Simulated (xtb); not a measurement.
xtb input (GFN2-xTB):

```bash
xtb mol.xyz --gfn 2 --sp --chrg 1 --uhf 1
```
mol.xyz:
```
2

Cl    -0.00000000    -0.00000000    -0.07362004
H      0.00000000     0.00000000     1.25154065
```

End of the output:

```
         :::::::::::::::::::::::::::::::::::::::::::::::::::::
         ::                     SUMMARY                     ::
         :::::::::::::::::::::::::::::::::::::::::::::::::::::
         :: total energy              -4.436274073557 Eh    ::
         :: gradient norm              0.002574011255 Eh/a0 ::
         :: HOMO-LUMO gap              9.744820150318 eV    ::
         ::.................................................::
         :: SCC energy                -4.440935042252 Eh    ::
         :: -> isotropic ES            0.173017236857 Eh    ::
         :: -> anisotropic ES         -0.011183888167 Eh    ::
         :: -> anisotropic XC         -0.003084761679 Eh    ::
         :: -> dispersion             -0.000067070688 Eh    ::
         :: repulsion energy           0.004660968695 Eh    ::
         :: add. restraining           0.000000000000 Eh    ::
         :: total charge               1.000000000000 e     ::
         :::::::::::::::::::::::::::::::::::::::::::::::::::::

           -------------------------------------------------
          |                Property Printout                |
           -------------------------------------------------

    * Orbital Energies and Occupations

         #    Occupation            Energy/Eh            Energy/eV
      -------------------------------------------------------------
         1        2.0000           -1.3619159             -37.0596
         2        2.0000           -0.8765476             -23.8521
         3        1.5000           -0.8093123             -22.0225
         4        1.5000           -0.8093123             -22.0225 (HOMO)
         5                         -0.4511968             -12.2777 (LUMO)
         6                         -0.3417973              -9.3008
         7                         -0.3417973              -9.3008
         8                         -0.3356503              -9.1335
         9                         -0.3356503              -9.1335
        10                         -0.1698408              -4.6216
      -------------------------------------------------------------
                  HL-Gap            0.3581156 Eh            9.7448 eV
             Fermi-level           -0.7197834 Eh          -19.5863 eV

     #   Z          covCN         q      C6AA      α(0)
     1  17 Cl       0.842     0.525    84.773    14.085
     2   1 H        0.842     0.475     0.365     0.947

 Mol. C6AA /au·bohr⁶  :         96.255845
 Mol. C8AA /au·bohr⁸  :       3791.125351
 Mol. α(0) /au        :         15.032495

Wiberg/Mayer (AO) data.
largest (>0.10) Wiberg bond orders for each atom

 ---------------------------------------------------------------------------
     #   Z sym  total        # sym  WBO       # sym  WBO       # sym  WBO
Note: The following floating-point exceptions are signalling: IEEE_UNDERFLOW_FLAG IEEE_DENORMAL
normal termination of xtb
 ---------------------------------------------------------------------------
     1  17 Cl   0.774 --     2 H    0.774
     2   1 H    0.774 --     1 Cl   0.774
 ---------------------------------------------------------------------------

Topologies differ in total number of bonds
Writing topology from bond orders to xtbtopo.mol

molecular dipole:
                 x           y           z       tot (Debye)
 q only:        0.000       0.000       1.051
   full:        0.000       0.000       0.754       1.916
molecular quadrupole (traceless):
                xx          xy          yy          xz          yz          zz
 q only:       -1.334       0.000      -1.334       0.000       0.000       2.667
  q+dip:       -1.633       0.000      -1.633      -0.000       0.000       3.265
   full:       -1.470       0.000      -1.470      -0.000       0.000       2.939

           -------------------------------------------------
          | TOTAL ENERGY               -4.436274073557 Eh   |
          | GRADIENT NORM               0.002574011255 Eh/α |
          | HOMO-LUMO GAP               9.744820150318 eV   |
           -------------------------------------------------

------------------------------------------------------------------------
------------------------------------------------------------------------
 total:
 SCF:
```
